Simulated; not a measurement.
One start relaxed at several levels (unnamed code in def2-TZVP; the program runs unrestricted): acetic acid, multiplicity 3.

```xyz
8

C     -0.9780    -0.1386     0.0352
C      0.4685     0.2848    -0.2276
O      1.3039    -0.4358     0.4940
O      0.8023     1.2317    -0.8855
H     -1.6216     0.4601    -0.5686
H     -1.0466    -1.2114    -0.2892
H     -1.1870    -0.0786     1.0926
H      2.2585    -0.1123     0.3492
```
Charge 0, spin multiplicity 3.

Bonds are judged by distance (1.2 times the sum of covalent radii, 1.32 for bridging hydrogen, 1.5 where pieces are held stiffly; atoms across a flat four-ring of two O, N, S or halogen bridges, and doubly bridged s-block atoms, are not joined).

The multiplicity alone is fixed; the levels may sit in different spatial states.

```
level         first stationary point  lowering from it (kcal/mol)  final structure  point group  C–C bonds (Å)   C–O bonds (Å)   C–H bonds (Å)  lowest mode (cm⁻¹)  rough cost (core-s, shared machine)
------------  ----------------------  ---------------------------  ---------------  -----------  -------------  --------------  --------------  ------------------  -----------------------------------
r2SCAN                       minimum                          0.0       same bonds           C1          1.489  1.345 to 1.397  1.090 to 1.099                 189                                  200
B3LYP (VWN5)                 minimum                          0.0       same bonds           C1          1.495  1.348 to 1.393  1.090 to 1.098                 180                                  100
PBE0                         minimum                          0.0       same bonds           C1          1.488  1.346 to 1.378  1.090 to 1.098                 182                                  100
```

At the end point <S²> = 2.01.
r2SCAN: At this level the state lies 94.4 kcal/mol above the end found at multiplicity 1.
B3LYP (VWN5): At this level the state lies 97.4 kcal/mol above the end found at multiplicity 1.
PBE0: At this level the state lies 96.9 kcal/mol above the end found at multiplicity 1.
